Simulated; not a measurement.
Zr (ω phase, P6/mmm, No. 191, 3 atoms in the cell): properties by level of theory

```tsv
level (code)	lattice constant a (Å)	lattice parameter c (Å)
LDA	4.927	3.079
PBE	5.047	3.145
PBEsol	4.976	3.107
r²SCAN	5.042	3.155
```

The program's density-functional and Hartree–Fock values are scalar-relativistic unless marked +SOC, with PAW data made under PBE.

Computed values are for the static lattice.

The ω phase is a known high-pressure phase of zirconium; here its cell was relaxed at zero pressure with each functional.

The program is a quantum-chemistry and plane-wave code.
